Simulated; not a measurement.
How the elastic constant C66 of 2H-SiC moves with the method

No measured value is used here.

```csv
level (code),value (GPa),cell (Å³/atom)
LDA,[?],10.14
PBE,196,10.50
PBEsol,196,10.34
r²SCAN,213,10.34
```

**Question.** Fill in the missing entries.

**Answer.** 
- LDA, value (GPa): 203

Each level is taken at its own relaxed cell. Cutoffs differ between the levels. The program's density-functional and Hartree–Fock values are scalar-relativistic unless marked +SOC, with PAW data made under PBE.
